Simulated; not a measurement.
The input (input.yaml):

```yaml
crystal:
  periodic: [false, false, false]
  atoms:
    - { symbol: H, position_ang: [0.6681, -0.0419, 0.2898] }
    - { symbol: C, position_ang: [-0.4124, 0.7709, -0.0245] }
    - { symbol: C, position_ang: [-1.226, 0.0533, -0.9208] }
    - { symbol: "N", position_ang: [-1.9089, -0.5072, -1.6545] }
    - { symbol: S, position_ang: [2.1566, -0.8474, 0.8874] }
    - { symbol: H, position_ang: [-0.879, 0.9562, 0.935] }
    - { symbol: H, position_ang: [0.0452, 1.6488, -0.4635] }
    - { symbol: H, position_ang: [1.5563, -2.0327, 0.9512] }
magnetization:
  spin_polarized: true
  initial_magnetization: 1
basis:
  gaussian: { orbitals: def2-SVPD }
hamiltonian:
  xc: pbe0
  dispersion: d4
relax:
  f_tol: 0.15
  max_steps: 25
  restrain:
    - { distance: [0, 4], at: 2.66, k: 30.0 }
    - { distance: [1, 0], at: 1.07, k: 30.0 }
```

Launched with:

```bash
$ dft run input.yaml --threads 4 --pin off --max-ram 5120MiB --backend cpu --events-out ev --progress --plain --runs-dir out
```

Hardware: 4 threads of Arm Neoverse N1, with other jobs on the host.

Q: Roughly how long does this run take, and how much memory?

A: 62 s, with a peak of 0.4 GiB, for 6 ionic steps.
